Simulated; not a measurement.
Rock-salt MgSe, treated with BLYP (PAW).

Settings: plane-wave cutoff 520 eV, 10×10×10 k mesh, Fermi–Dirac smearing 0.01 eV, scalar-relativistic PAW data made under PBE.

Cell (relaxed at this level):

```cif
data_Mg4Se4
_chemical_formula_sum 'Mg4 Se4'
_space_group_name_H-M_alt 'Fm-3m'
_space_group_IT_number 225
_space_group_name_Hall '-F 4 2 3'
_cell_length_a 5.57926
_cell_length_b 5.57926
_cell_length_c 5.57926
_cell_angle_alpha 90.000
_cell_angle_beta 90.000
_cell_angle_gamma 90.000
loop_
_atom_site_label
_atom_site_type_symbol
_atom_site_symmetry_multiplicity
_atom_site_Wyckoff_symbol
_atom_site_fract_x
_atom_site_fract_y
_atom_site_fract_z
_atom_site_occupancy
Mg1 Mg 4 a 0.00000 0.00000 0.00000 1
Se1 Se 4 b 0.50000 0.50000 0.50000 1
```
(The calculation used a cell of 2 atoms; values per cell refer to that cell.)

Q: What does this level give for the band gap, smallest direct gap on the k points sampled and bulk modulus?

A: 
- band gap = 1.75 eV (indirect)
- smallest direct gap on the k points sampled = 2.29 eV
- bulk modulus = 55.2 GPa

Spin–orbit coupling is not included.

Static lattice: no zero-point or thermal effects.

Computing time: very roughly 20 core-seconds.
